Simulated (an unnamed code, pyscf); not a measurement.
HS–SiH₂–Cl → H₂Si=S + HCl, an elimination on the singlet surface: H–S, Cl–Si broken, Cl–H formed. Optimised with ωB97X-D3(BJ)/def2-SVP in PySCF. Wave-function energies: unnamed code, frozen core, RHF or UHF references. In kcal/mol, from the reactant's lowest minimum found.

Cost: rough CPU time of the saddle's run relative to CCSD(T)/cc-pV(D+d)Z, from one job on a shared machine, with the HF step and its search for lower states.

```json
[
 {"level": "PBE/def2-TZVP", "barrier": "43.54", "reaction energy": "+48.89", "cost": "–"},
 {"level": "M06-2X/def2-TZVP", "barrier": "49.85", "reaction energy": "+52.51", "cost": "–"},
 {"level": "CCSD(T)/cc-pV(D+d)Z", "barrier": "50.48", "reaction energy": "+45.19", "cost": "1"},
 {"level": "CCSDT(Q)/cc-pV(D+d)Z", "barrier": "___", "reaction energy": "___", "cost": "100"},
 {"level": "CCSD(T)/cc-pV(T+d)Z", "barrier": "49.88", "reaction energy": "+49.17", "cost": "6"},
 {"level": "CCSD(T)/cc-pV(Q+d)Z", "barrier": "___", "reaction energy": "+50.48", "cost": "–"}
]
```

Problem. Complete the blanks.

Solution. 
- CCSDT(Q)/cc-pV(D+d)Z, barrier: 50.19
- CCSDT(Q)/cc-pV(D+d)Z, reaction energy: +44.93
- CCSD(T)/cc-pV(Q+d)Z, barrier: 50.04

In cc-pV(D+d)Z, going from CCSD(T) to CCSDT(Q) shifts the barrier by -0.30 and the reaction energy by -0.27 kcal/mol. With HF in the quadruple-zeta basis and the correlation energy extrapolated as X⁻³ from X = 3, 4, CCSD(T) gives 50.07 and +51.42; adding the double-zeta shift gives ΔE‡ = 49.78 and ΔE = +51.16 kcal/mol, without core correlation, relativity or geometry relaxation at these levels. On the product side the descent ends in a complex, 6.89 kcal/mol under the separated species and 2.69 kcal/mol under the saddle at ωB97X-D3(BJ)/def2-TZVP. At PBE, M06-2X and CCSD(T)/cc-pV(Q+d)Z, and in the final estimate, the saddle lies under the separated products (in the two smaller CCSD(T) basis sets it lies above them), which points to a path from their complex (located at ωB97X-D3(BJ) alone), and parting the products costs more than the saddle. One saddle was located; it need not be the lowest between these sides.
